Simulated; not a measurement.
Input file:

```yaml
crystal:
  periodic: [false, false, false]
  atoms:
    - {symbol: Zr, position_ang: [-0.000357, 0.000000, 0.306596]}
    - {symbol: N, position_ang: [0.003977, -0.000001, -1.672521]}
    - {symbol: H, position_ang: [-0.011471, 0.830703, -2.253332]}
    - {symbol: H, position_ang: [-0.011471, -0.830705, -2.253331]}
basis:
  gaussian: {orbitals: def2-mTZVP, point_charges: [{charge: -0.50, position_ang: [4.089, 0.879, 0.572]}]}
magnetization: {spin_polarized: false, initial_magnetization: 1}
hamiltonian: {pseudopotentials: {relativity: scalar}}
correlation: {method: ccsd, electrons: outside_noble_gas}
scf: {lower_state_search: off}
output: {forces: true}
```

```sh
$ dft run in.yaml --threads 1 --pin off --events-out ev --progress --plain --max-ram 2393MiB
```

Output:

```
these checks for a lower state are left out or cut short: starts, cluster_reference, orbital_swaps, neighbouring_geometries, increment
616 factors; integrals over basis functions are off by at most 1.0e-3 eV
mean field evaluation 1: about -2773.5875 eV, gradient 4.4e1 eV
mean field evaluation 2: about -2773.6373 eV, gradient 4.4e1 eV
mean field evaluation 4: about -2778.5596 eV, gradient 2.8e0 eV
mean field evaluation 8: about -2778.6566 eV, gradient 4.2e-1 eV
mean field evaluation 16: about -2778.8610 eV, gradient 1.2e0 eV
mean field -2779.01159738 eV, -102.1267925221 hartree, gradient 2.1e-6 eV, S^2 0.750000; 0 other end points of the search recorded, 0 dependent functions left out
5 core orbitals not correlated: weight in the atoms' cores, before any rotation towards them, 0.983 or more for the frozen orbitals, at most 0.012 for the correlated occupied ones
reference -2779.01159738 eV, -102.1267925221 hartree; 6, 5 occupied and 47, 48 virtual orbitals, 616 factors
second order -6.30576163 eV of doubles, -0.01151614 eV of singles
cycle   1  -6.52337289 eV  change   -2.1e-1 eV  update   1.0e-1
cycle   2  -6.82061621 eV  change   -3.0e-1 eV  update   5.0e-2
cycle   3  -6.93410086 eV  change   -1.1e-1 eV  update   3.2e-2
cycle   4  -6.93388479 eV  change    2.2e-4 eV  update   1.5e-2
cycle   5  -6.94690579 eV  change   -1.3e-2 eV  update   9.6e-3
...
cycle  67  -6.95867517 eV  change  -1.3e-10 eV  update   1.1e-8
cycle  68  -6.95867517 eV  change   6.2e-10 eV  update   1.1e-8
cycle  69  -6.95867517 eV  change    1.7e-9 eV  update   1.1e-8
cycle  70  -6.95867517 eV  change  -1.8e-10 eV  update   1.0e-8
cycle  71  -6.95867517 eV  change   -1.4e-9 eV  update   1.0e-8
cycle  72  -6.95867518 eV  change   -3.1e-9 eV  update   9.2e-9
cycle  73  -6.95867518 eV  change  -2.1e-10 eV  update   8.4e-9
cycle  74  -6.95867518 eV  change  -9.2e-10 eV  update   7.9e-9
cycle  75  -6.95867518 eV  change  -8.1e-10 eV  update   7.3e-9
cycle  76  -6.95867518 eV  change   -1.3e-9 eV  update   6.7e-9
the calculation of the forces begins
Total energy: -2785.97027256 eV, -102.3825191182 hartree
Relativity: scalar
Atom 0 at    -0.000357     0.000000     0.306596 Å, force     0.136443     0.021647     1.045260 eV/Å
Atom 1 at     0.003977    -0.000001    -1.672521 Å, force    -0.115405    -0.011290    -0.726922 eV/Å
Atom 2 at    -0.011471     0.830703    -2.253332 Å, force     0.045919     0.151060    -0.161642 eV/Å
Atom 3 at    -0.011471    -0.830705    -2.253331 Å, force     0.031665    -0.143146    -0.157483 eV/Å
Dipole moment:     0.471474     0.107269    -0.308672 e Å
Checks for a lower state left out: starts, cluster_reference, orbital_swaps, neighbouring_geometries, increment
```

Forces (eV/Å):
```
Zr   0.136  0.022  1.045
N   -0.115 -0.011 -0.727
H    0.046  0.151 -0.162
H    0.032 -0.143 -0.157
```

Ran on 1 thread of Arm Neoverse V1, shared host: 33 s wall, 0.27 GiB peak host memory.
